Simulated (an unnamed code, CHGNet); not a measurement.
## 1T (CdI2-type) TiTe₂: enthalpy of formation by level of theory

No measured value is used here.

| level (code) | value (eV/atom) |
|---|---|
| CHGNet 0.3.0 | -0.974 |
| LDA (unnamed code) | -0.732 |
| PBE (unnamed code) | -0.702 |
| PBEsol (unnamed code) | -0.721 |
| rVV10 (unnamed code) | -0.648 |
| r²SCAN+rVV10 (unnamed code) | -0.837 |
| HSE06 (unnamed code) | -0.844 |

Density-functional levels without +SOC have no spin–orbit coupling, which shifts binding energies of heavy elements. CHGNet 0.3.0: the cell has another shape than the first-principles one, perhaps another minimum in the same group. CHGNet 0.3.0: the energies of CHGNet 0.3.0 can hold anion corrections fitted to measured formation enthalpies. LDA: LDA has no dispersion term either, though it tends to give short spacings of layers, chains or molecules. PBE, PBEsol, HSE06: the cell comes from a level without a dispersion term, which matters for the spacing of layers, chains or molecules. HSE06: exact exchange on metals is sensitive to the k mesh and can open a false gap. Each level is taken at its own relaxed cell. The unnamed code's density-functional and Hartree–Fock values are scalar-relativistic unless marked +SOC, with PAW data made under PBE.

Machine-learned potentials (CHGNet 0.3.0) are trained on DFT data: a solid inside that data is no test of them.

The unnamed code is a quantum-chemistry and plane-wave program.
